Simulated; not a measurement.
Input file:

```yaml
crystal:
  periodic: [false, false, false]
  atoms:
    - {symbol: N, position_ang: [0.000000, 0.000000, 1.035673]}
    - {symbol: C, position_ang: [0.000000, 0.000000, -1.544051]}
    - {symbol: H, position_ang: [0.000000, 1.631308, 2.003486]}
    - {symbol: H, position_ang: [0.000000, -1.631308, 2.003486]}
basis:
  gaussian: {orbitals: cc-pVDZ, point_charges: [{charge: 1.00, position_ang: [3.040, -0.716, 0.855]}]}
magnetization: {spin_polarized: false, initial_magnetization: 5}
correlation: {method: mp2, electrons: valence}
output: {forces: true}
```

```sh
$ dft run in.yaml --threads 1 --pin off --events-out ev --progress --plain --max-ram 2393MiB
```

Question: One thing in this input was set wrong on purpose, beside settings that are merely unusual. What is the gravest fault, and what does the program do?

Answer: Coordinates in the wrong unit (values in bohr typed as Å, so distances are 1.89 times too long). How the run ends: converged.
```
359 factors; integrals over basis functions are off by at most 1.2e-3 eV
mean field evaluation 1: about -2526.8410 eV, gradient 1.0e1 eV
mean field evaluation 2: about -2526.8436 eV, gradient 1.0e1 eV
mean field evaluation 4: about -2529.0117 eV, gradient 2.8e0 eV
mean field evaluation 8: about -2529.1304 eV, gradient 5.9e-1 eV
mean field evaluation 16: about -2529.8886 eV, gradient 3.9e-4 eV
mean field evaluation 32: about -2529.4821 eV, gradient 1.8e0 eV
mean field evaluation 64: about -2528.7820 eV, gradient 8.6e-1 eV
mean field evaluation 96: about -2529.1209 eV, gradient 5.1e-3 eV
mean field evaluation 128: about -2529.8327 eV, gradient 2.1e-1 eV
mean field -2529.88860699 eV, -92.9716914870 hartree, gradient 3.0e-6 eV, S^2 8.750000; 13 other end points of the search recorded, 0 dependent functions left out
unrestricted determinant -2531.09731015 eV, -93.0161105088 hartree, S^2 9.4336
2 core orbitals not correlated: weight in the atoms' cores, before any rotation towards them, 1.000 or more for the frozen orbitals, at most 0.000 for the correlated occupied ones
reference -2529.88860699 eV, -92.9716914870 hartree; 8, 3 occupied and 28, 33 virtual orbitals, 359 factors
second order -5.12776434 eV of doubles, -0.19994104 eV of singles
the calculation of the forces begins
Total energy: -2535.21631237 eV, -93.1674810484 hartree
Atom 0 at     0.000000     0.000000     1.035673 Å, force     0.113883     4.384692     1.694954 eV/Å
Atom 1 at     0.000000     0.000000    -1.544051 Å, force     0.073684    -0.014082     0.059691 eV/Å
Atom 2 at     0.000000     1.631308     2.003486 Å, force    -0.087376    -3.029257    -2.130800 eV/Å
Atom 3 at     0.000000    -1.631308     2.003486 Å, force     0.025766    -1.310305     0.450811 eV/Å
Dipole moment:    -0.109376     0.305566     0.146582 e Å
```

The MP2/cc-pVDZ run behind this (4 atoms in its input) took 0.66 s of wall time on one thread of Arm Neoverse V2. The host was shared, and the program was a development build.
